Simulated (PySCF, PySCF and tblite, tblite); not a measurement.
# C₄H₈N₂: a scan of pyramidal angle, part 4 of 4

PySCF and tblite. Atoms count from 0. The steps go on from the part before.

## (16) Couplings, coordinate held at 46.3: B3LYP/pcJ-1+6-31G*

Job settings and geometry (Å):

```
{"job": {"kind": "j", "xc": "B3LYP", "basis": {"default": "6-31G*", "H": "pcJ-1", "N": "pcJ-1"}, "nuclei": ["H", "N"], "every": 2, "pop": false}, "charge": 0, "multiplicity": 1}
C      2.227286    -0.074698    -0.228381
N      1.024952     0.595044    -0.630229
C     -0.075572     0.315226    -0.111384
C     -0.632802    -0.625239     0.931174
N     -2.004361    -0.080087     0.692374
C     -1.451776     0.852418    -0.336762
H      2.071699    -0.869675     0.510528
H      2.693440    -0.491787    -1.121699
H      2.905505     0.674314     0.182187
H     -0.298272    -0.415497     1.950785
H     -0.509400    -1.691903     0.730209
H     -2.497573    -0.801836     0.171852
H     -1.846276     0.734003    -1.347118
H     -1.573623     1.895461    -0.035466
```

Log:

```text
coarse grid: 11432 points
cycle   1  E = -266.6610018711  dE =  7.741e-01  |g| = 4.427e-01  |ddm| = 3.205e+00
cycle   2  E = -266.6155332063  dE =  4.547e-02  |g| = 6.494e-01  |ddm| = 1.076e+00
cycle   3  E = -266.7052438446  dE = -8.971e-02  |g| = 1.429e-01  |ddm| = 6.128e-01
cycle   4  E = -266.7092145044  dE = -3.971e-03  |g| = 5.355e-02  |ddm| = 1.432e-01
cycle   5  E = -266.7098173058  dE = -6.028e-04  |g| = 1.171e-02  |ddm| = 4.992e-02
cycle   6  E = -266.7098399717  dE = -2.267e-05  |g| = 5.138e-03  |ddm| = 1.220e-02
cycle   7  E = -266.7098455209  dE = -5.549e-06  |g| = 3.520e-04  |ddm| = 4.150e-03
final grid: 109792 points
cycle   8  E = -266.6909425980  dE = -4.521e-05  |g| = 6.394e-03  |ddm| = 2.725e-02
cycle   9  E = -266.6909396593  dE =  2.939e-06  |g| = 7.232e-03  |ddm| = 1.266e-02
cycle  10  E = -266.6909528695  dE = -1.321e-05  |g| = 9.868e-04  |ddm| = 6.884e-03
cycle  11  E = -266.6909530176  dE = -1.481e-07  |g| = 5.377e-04  |ddm| = 1.098e-03
cycle  12  E = -266.6909530787  dE = -6.113e-08  |g| = 5.338e-05  |ddm| = 4.032e-04
cycle  13  E = -266.6909530792  dE = -5.064e-10  |g| = 2.192e-05  |ddm| = 5.323e-05
converged SCF energy = -266.6909530792

Indirect spin-spin couplings (Hz)
  i      j    bonds     total        FC       PSO       DSO        SD
  1 N    4 N    3     -0.153    -0.082    -0.054    -0.018     0.001
  1 N    6 H    2      0.698     0.531     0.034     0.123     0.010
  1 N    7 H    2     -0.504    -0.622     0.084     0.055    -0.021
  1 N    8 H    2      0.011    -0.043     0.022     0.056    -0.023
  1 N    9 H    3     -1.879    -1.921    -0.020     0.109    -0.046
  1 N   10 H    3     -1.967    -2.049     0.002     0.106    -0.026
  1 N   11 H    4      0.284     0.054     0.016     0.170     0.044
  1 N   12 H    3     -1.072    -1.235     0.110     0.061    -0.009
  1 N   13 H    3     -1.210    -1.357     0.100     0.067    -0.019
  4 N    9 H    2     -6.663    -6.521    -0.225     0.065     0.019
  4 N   10 H    2     -0.140     0.059    -0.298     0.118    -0.019
  4 N   11 H    1    -56.092   -52.928    -2.715    -0.316    -0.133
  4 N   12 H    2      0.024     0.217    -0.302     0.124    -0.016
  4 N   13 H    2     -7.006    -6.869    -0.224     0.070     0.017
  6 H    7 H    2    -10.293    -9.588     1.923    -2.628         -
  6 H    8 H    2    -11.410   -10.718     1.911    -2.603         -
  6 H    9 H    5      0.450     0.151    -0.902     1.201         -
  6 H   10 H    5      0.230    -0.144    -1.102     1.476         -
  6 H   11 H    6     -0.172    -0.000     0.581    -0.753         -
  6 H   12 H    5     -0.207     0.118     0.810    -1.135         -
  6 H   13 H    5     -0.270     0.052     0.815    -1.136         -
  7 H    8 H    2    -19.992   -19.333     1.994    -2.653         -
  7 H    9 H    5      2.128     2.465     0.815    -1.153         -
  7 H   10 H    5      3.060     3.202     0.232    -0.374         -
  7 H   11 H    6     -0.491    -0.268     0.638    -0.862         -
  7 H   12 H    5      3.325     3.509     0.531    -0.715         -
  7 H   13 H    5      3.579     3.877     0.918    -1.216         -
  8 H    9 H    5      3.808     3.914     0.133    -0.239         -
  8 H   10 H    5      2.525     2.840     0.741    -1.056         -
  8 H   11 H    6     -0.504    -0.215     0.993    -1.281         -
  8 H   12 H    5      3.991     4.289     0.912    -1.210         -
  8 H   13 H    5      4.446     4.620     0.495    -0.669         -
  9 H   10 H    2    -17.893   -17.394     1.733    -2.232         -
  9 H   11 H    3      8.191     8.668     2.506    -2.983         -
  9 H   12 H    4     -6.209    -5.433     1.711    -2.487         -
  9 H   13 H    4     -2.937    -2.588     0.642    -0.990         -
 10 H   11 H    3     12.226    12.058    -0.331     0.498         -
 10 H   12 H    4     -0.500    -0.059     0.853    -1.295         -
 10 H   13 H    4     -6.229    -5.453     1.709    -2.485         -
 11 H   12 H    3     12.269    12.119    -0.284     0.435         -
 11 H   13 H    3      8.493     8.977     2.531    -3.016         -
 12 H   13 H    2    -19.053   -18.539     1.765    -2.279         -
```

It took 23 s on 1 thread of Arm Neoverse V2, shared host; peak memory 0.9 GiB.

In short: HOMO -6.55 eV, LUMO -0.12 eV; dipole 1.79 D.

## (17) Couplings, coordinate held at -27.9: B3LYP/pcJ-1+6-31G*

Job settings and geometry (Å):

```
{"job": {"kind": "j", "xc": "B3LYP", "basis": {"default": "6-31G*", "H": "pcJ-1", "N": "pcJ-1"}, "nuclei": ["H", "N"], "every": 2, "pop": false}, "charge": 0, "multiplicity": 1}
C      2.258542    -0.025227    -0.185550
N      1.052630     0.625712    -0.607907
C     -0.060882     0.279234    -0.165486
C     -0.632975    -0.746820     0.800229
N     -1.949983    -0.331919     0.348015
C     -1.450107     0.781727    -0.441195
H      2.102425    -0.827638     0.544628
H      2.747319    -0.429801    -1.072330
H      2.915392     0.733983     0.240690
H     -0.387279    -0.536687     1.850448
H     -0.414556    -1.797075     0.585378
H     -2.752710    -0.271035     0.952191
H     -1.770281     0.755639    -1.485851
H     -1.629488     1.788256    -0.041347
```

Log:

```text
coarse grid: 11432 points
cycle   1  E = -266.6593761636  dE =  8.326e-01  |g| = 4.509e-01  |ddm| = 3.222e+00
cycle   2  E = -266.6130452351  dE =  4.633e-02  |g| = 6.589e-01  |ddm| = 1.060e+00
cycle   3  E = -266.7055950480  dE = -9.255e-02  |g| = 1.332e-01  |ddm| = 6.037e-01
cycle   4  E = -266.7088900351  dE = -3.295e-03  |g| = 5.548e-02  |ddm| = 1.354e-01
cycle   5  E = -266.7095315583  dE = -6.415e-04  |g| = 1.222e-02  |ddm| = 5.114e-02
cycle   6  E = -266.7095585611  dE = -2.700e-05  |g| = 4.318e-03  |ddm| = 1.147e-02
cycle   7  E = -266.7095624050  dE = -3.844e-06  |g| = 3.150e-04  |ddm| = 3.343e-03
final grid: 109792 points
cycle   8  E = -266.6906644177  dE = -4.459e-05  |g| = 6.143e-03  |ddm| = 2.335e-02
cycle   9  E = -266.6906616829  dE =  2.735e-06  |g| = 6.972e-03  |ddm| = 1.218e-02
cycle  10  E = -266.6906739279  dE = -1.225e-05  |g| = 8.373e-04  |ddm| = 6.623e-03
cycle  11  E = -266.6906740114  dE = -8.343e-08  |g| = 5.473e-04  |ddm| = 1.020e-03
cycle  12  E = -266.6906740744  dE = -6.306e-08  |g| = 7.724e-05  |ddm| = 4.152e-04
cycle  13  E = -266.6906740755  dE = -1.032e-09  |g| = 2.910e-05  |ddm| = 6.398e-05
cycle  14  E = -266.6906740756  dE = -1.670e-10  |g| = 3.096e-06  |ddm| = 2.264e-05
converged SCF energy = -266.6906740756

Indirect spin-spin couplings (Hz)
  i      j    bonds     total        FC       PSO       DSO        SD
  1 N    4 N    3      1.227     1.267    -0.002    -0.018    -0.020
  1 N    6 H    2      0.687     0.524     0.030     0.122     0.011
  1 N    7 H    2     -0.224    -0.304     0.047     0.055    -0.022
  1 N    8 H    2     -0.235    -0.320     0.053     0.054    -0.022
  1 N    9 H    3     -1.937    -1.981    -0.024     0.108    -0.040
  1 N   10 H    3     -1.518    -1.618     0.011     0.103    -0.015
  1 N   11 H    4     -1.399    -1.618    -0.050     0.222     0.048
  1 N   12 H    3     -0.775    -0.943     0.112     0.057    -0.001
  1 N   13 H    3     -1.129    -1.280     0.095     0.068    -0.013
  4 N    9 H    2     -0.131     0.038    -0.255     0.115    -0.029
  4 N   10 H    2     -6.061    -6.027    -0.148     0.076     0.037
  4 N   11 H    1    -85.160   -82.007    -2.445    -0.371    -0.336
  4 N   12 H    2     -6.411    -6.385    -0.145     0.082     0.036
  4 N   13 H    2      0.055     0.213    -0.251     0.119    -0.026
  6 H    7 H    2    -10.885   -10.185     1.917    -2.617         -
  6 H    8 H    2    -10.746   -10.044     1.921    -2.623         -
  6 H    9 H    5      0.269    -0.025    -0.885     1.180         -
  6 H   10 H    5      0.353    -0.037    -1.130     1.520         -
  6 H   11 H    6     -0.200    -0.037     0.929    -1.093         -
  6 H   12 H    5     -0.265     0.063     0.840    -1.168         -
  6 H   13 H    5     -0.248     0.063     0.783    -1.094         -
  7 H    8 H    2    -19.862   -19.202     1.997    -2.658         -
  7 H    9 H    5      2.331     2.666     0.810    -1.144         -
  7 H   10 H    5      2.767     2.884     0.169    -0.286         -
  7 H   11 H    6     -0.222     0.022     1.095    -1.339         -
  7 H   12 H    5      3.066     3.241     0.522    -0.698         -
  7 H   13 H    5      3.676     3.979     0.928    -1.231         -
  8 H    9 H    5      3.062     3.189     0.195    -0.322         -
  8 H   10 H    5      1.637     1.948     0.748    -1.059         -
  8 H   11 H    6     -0.484    -0.246     0.964    -1.202         -
  8 H   12 H    5      2.961     3.245     0.897    -1.181         -
  8 H   13 H    5      3.635     3.812     0.501    -0.678         -
  9 H   10 H    2    -14.626   -14.135     1.721    -2.212         -
  9 H   11 H    3      6.768     6.847     0.798    -0.878         -
  9 H   12 H    4     -6.116    -5.360     1.717    -2.473         -
  9 H   13 H    4     -4.778    -4.468     0.491    -0.800         -
 10 H   11 H    3      0.866     1.174     2.094    -2.402         -
 10 H   12 H    4     -3.145    -2.692     1.017    -1.470         -
 10 H   13 H    4     -6.121    -5.367     1.716    -2.470         -
 11 H   12 H    3      0.986     1.307     2.118    -2.439         -
 11 H   13 H    3      6.698     6.789     0.820    -0.910         -
 12 H   13 H    2    -15.773   -15.263     1.756    -2.266         -
```

Run time: 24 s. Hardware: 1 thread of Arm Neoverse V2, shared host; peak memory 0.9 GiB.

Key values: HOMO -5.95 eV, LUMO 0.02 eV; dipole 1.86 D.

## (18) Couplings, coordinate held at 27.9: B3LYP/pcJ-1+6-31G*

Job settings and geometry (Å):

```
{"job": {"kind": "j", "xc": "B3LYP", "basis": {"default": "6-31G*", "H": "pcJ-1", "N": "pcJ-1"}, "nuclei": ["H", "N"], "every": 2, "pop": false}, "charge": 0, "multiplicity": 1}
C      2.259317    -0.021750    -0.175865
N      1.056082     0.640700    -0.587986
C     -0.056824     0.304231    -0.136469
C     -0.626858    -0.705565     0.846682
N     -1.904838    -0.033273     0.685063
C     -1.444181     0.819085    -0.398673
H      2.102641    -0.820339     0.558126
H      2.732221    -0.435853    -1.067102
H      2.931801     0.729021     0.240089
H     -0.243653    -0.663443     1.870250
H     -0.570011    -1.741208     0.484020
H     -2.790248    -0.512391     0.679662
H     -1.807584     0.572163    -1.405086
H     -1.604096     1.884744    -0.216911
```

Log:

```text
coarse grid: 11432 points
cycle   1  E = -266.6591152485  dE =  8.327e-01  |g| = 4.511e-01  |ddm| = 3.221e+00
cycle   2  E = -266.6128500282  dE =  4.627e-02  |g| = 6.588e-01  |ddm| = 1.059e+00
cycle   3  E = -266.7053797083  dE = -9.253e-02  |g| = 1.330e-01  |ddm| = 6.030e-01
cycle   4  E = -266.7086637290  dE = -3.284e-03  |g| = 5.551e-02  |ddm| = 1.352e-01
cycle   5  E = -266.7093061781  dE = -6.424e-04  |g| = 1.223e-02  |ddm| = 5.115e-02
cycle   6  E = -266.7093332345  dE = -2.706e-05  |g| = 4.318e-03  |ddm| = 1.147e-02
cycle   7  E = -266.7093370788  dE = -3.844e-06  |g| = 3.150e-04  |ddm| = 3.343e-03
final grid: 109792 points
cycle   8  E = -266.6906846445  dE = -4.277e-05  |g| = 6.256e-03  |ddm| = 2.221e-02
cycle   9  E = -266.6906813396  dE =  3.305e-06  |g| = 7.277e-03  |ddm| = 1.268e-02
cycle  10  E = -266.6906944769  dE = -1.314e-05  |g| = 1.002e-03  |ddm| = 6.950e-03
cycle  11  E = -266.6906946313  dE = -1.544e-07  |g| = 5.144e-04  |ddm| = 1.110e-03
cycle  12  E = -266.6906946857  dE = -5.439e-08  |g| = 1.073e-04  |ddm| = 3.986e-04
cycle  13  E = -266.6906946879  dE = -2.151e-09  |g| = 2.800e-05  |ddm| = 7.994e-05
cycle  14  E = -266.6906946880  dE = -1.573e-10  |g| = 2.971e-06  |ddm| = 2.276e-05
converged SCF energy = -266.6906946880

Indirect spin-spin couplings (Hz)
  i      j    bonds     total        FC       PSO       DSO        SD
  1 N    4 N    3      1.237     1.276    -0.001    -0.018    -0.021
  1 N    6 H    2      0.692     0.530     0.029     0.122     0.011
  1 N    7 H    2     -0.172    -0.250     0.045     0.054    -0.021
  1 N    8 H    2     -0.339    -0.426     0.054     0.056    -0.023
  1 N    9 H    3     -1.522    -1.622     0.011     0.103    -0.015
  1 N   10 H    3     -1.929    -1.973    -0.024     0.108    -0.040
  1 N   11 H    4     -1.416    -1.635    -0.051     0.223     0.048
  1 N   12 H    3     -1.139    -1.288     0.094     0.069    -0.014
  1 N   13 H    3     -0.752    -0.922     0.113     0.057     0.000
  4 N    9 H    2     -6.057    -6.023    -0.148     0.077     0.037
  4 N   10 H    2     -0.149     0.019    -0.254     0.115    -0.029
  4 N   11 H    1    -85.092   -81.942    -2.443    -0.371    -0.335
  4 N   12 H    2      0.028     0.184    -0.249     0.118    -0.025
  4 N   13 H    2     -6.407    -6.380    -0.145     0.083     0.035
  6 H    7 H    2    -10.997   -10.300     1.914    -2.610         -
  6 H    8 H    2    -10.750   -10.048     1.920    -2.622         -
  6 H    9 H    5      0.331    -0.062    -1.138     1.531         -
  6 H   10 H    5      0.288    -0.004    -0.880     1.173         -
  6 H   11 H    6     -0.202    -0.039     0.931    -1.094         -
  6 H   12 H    5     -0.253     0.057     0.780    -1.091         -
  6 H   13 H    5     -0.260     0.068     0.842    -1.171         -
  7 H    8 H    2    -19.879   -19.219     1.997    -2.656         -
  7 H    9 H    5      1.673     1.983     0.744    -1.054         -
  7 H   10 H    5      3.129     3.252     0.183    -0.306         -
  7 H   11 H    6     -0.481    -0.244     0.964    -1.201         -
  7 H   12 H    5      3.725     3.899     0.493    -0.668         -
  7 H   13 H    5      2.990     3.275     0.897    -1.181         -
  8 H    9 H    5      2.701     2.822     0.180    -0.301         -
  8 H   10 H    5      2.277     2.613     0.813    -1.149         -
  8 H   11 H    6     -0.213     0.031     1.095    -1.339         -
  8 H   12 H    5      3.612     3.915     0.928    -1.231         -
  8 H   13 H    5      2.966     3.144     0.531    -0.709         -
  9 H   10 H    2    -14.583   -14.090     1.722    -2.215         -
  9 H   11 H    3      0.830     1.137     2.087    -2.395         -
  9 H   12 H    4     -6.133    -5.378     1.715    -2.470         -
  9 H   13 H    4     -3.054    -2.598     1.030    -1.486         -
 10 H   11 H    3      6.739     6.819     0.803    -0.883         -
 10 H   12 H    4     -4.821    -4.518     0.474    -0.777         -
 10 H   13 H    4     -6.081    -5.325     1.717    -2.472         -
 11 H   12 H    3      6.686     6.776     0.821    -0.911         -
 11 H   13 H    3      0.932     1.253     2.107    -2.428         -
 12 H   13 H    2    -15.632   -15.120     1.758    -2.270         -
```

Run time: 24 s. Hardware: 1 thread of Arm Neoverse V2, shared host; peak memory 0.9 GiB.

In short: HOMO -5.95 eV, LUMO 0.02 eV; dipole 1.88 D.

## (19) The scan in numbers

Job settings and geometry (Å):

```
{"job": {"smiles": "CN=C1CNC1", "charge": 0, "mult": 1, "motion": "pyramidal angle", "what": "nitrogen in a small ring", "atoms": [4], "drives": [{"terms": [["t", [11, 3, 5, 4], 0.3333333333333333], ["t", [3, 5, 11, 4], 0.3333333333333333], ["t", [5, 11, 3, 4], 0.3333333333333333]], "values": [-1.3, -1, -0.7, -0.35, 0, 0.35, 0.7, 1, 1.3], "scaled": true}], "study": "scan", "seed": 710, "jobs": [{"kind": "nmr", "xc": "CAM-B3LYP", "basis": "pcSseg-1", "every": 1, "bad": "integration grid far too coarse", "grid": 0}, {"kind": "j", "xc": "B3LYP", "basis": {"default": "6-31G*", "H": "pcJ-1", "N": "pcJ-1"}, "nuclei": ["H", "N"], "every": 2}], "xc": "CAM-B3LYP", "basis": "pcSseg-1", "kind": "scan"}, "charge": 0, "multiplicity": 1}
C      2.250820    -0.034223    -0.187885
N      1.046844     0.625594    -0.601506
C     -0.063254     0.302580    -0.132078
C     -0.631335    -0.681335     0.872524
N     -1.933646    -0.011101     0.731294
C     -1.446406     0.828551    -0.374858
H      2.095146    -0.829242     0.550507
H      2.726430    -0.450295    -1.076780
H      2.920218     0.720609     0.225914
H     -0.239004    -0.614510     1.890406
H     -0.589993    -1.724201     0.539119
H     -2.712592    -0.618369     0.506707
H     -1.837158     0.590350    -1.369248
H     -1.586749     1.895120    -0.187407
```

Log:

```text
coordinate    xTB      DFT (kcal/mol)
   -46.30    1.996    1.788
   -38.00    0.003    0.000
   -27.90    1.444    1.236
   -14.30    4.390    3.633
     0.00    5.669    4.754
    14.30    4.388    3.784
    27.90    1.447    1.294
    38.00    0.000    0.078
    46.30    1.999    1.639
```

Shieldings (ppm) of atoms that vary much, hydrogens weighed ten times:

| coordinate (°) | DFT energy (kcal/mol) | N4 | H11 | N1 | H12 | H9 |
| --- | --- | --- | --- | --- | --- | --- |
| -46.3 | 1.79 | 241.4 | 30.55 | -93.9 | 27.31 | 27.43 |
| -38.0 | 0.00 | 247.8 | 31.18 | -93.2 | 27.38 | 27.35 |
| -27.9 | 1.24 | 255.3 | 31.45 | -90.4 | 27.31 | 27.25 |
| -14.3 | 3.63 | 264.7 | 31.53 | -87.9 | 27.18 | 27.10 |
| 0.0 | 4.75 | 268.7 | 31.57 | -87.4 | 27.10 | 27.04 |
| 14.3 | 3.78 | 264.5 | 31.54 | -88.0 | 27.12 | 27.07 |
| 27.9 | 1.29 | 255.1 | 31.45 | -90.2 | 27.22 | 27.21 |
| 38.0 | 0.08 | 247.6 | 31.18 | -93.3 | 27.31 | 27.30 |
| 46.3 | 1.64 | 241.4 | 30.54 | -94.0 | 27.49 | 27.34 |

Couplings (Hz) that vary most:

| coordinate (°) | N4–H11 | H11–H12 | H11–H13 | H10–H11 | H9–H11 | N4–H13 |
| --- | --- | --- | --- | --- | --- | --- |
| -46.3 | -56.1 | 8.5 | 12.3 | 8.2 | 12.2 | 0.0 |
| -27.9 | -85.2 | 1.0 | 6.7 | 0.9 | 6.8 | 0.1 |
| 0.0 | -108.8 | -2.1 | -2.1 | -2.0 | -2.0 | -1.0 |
| 27.9 | -85.1 | 6.7 | 0.9 | 6.7 | 0.8 | -6.4 |
| 46.3 | -56.1 | 12.3 | 8.5 | 12.2 | 8.2 | -7.0 |

## (20) Results

What follows sums up all 4 parts.

| quantity | value |
| --- | --- |
| xTB energy range | 5.67 kcal/mol |

A DFT level was unsound on purpose, so the values from it are not to be used.
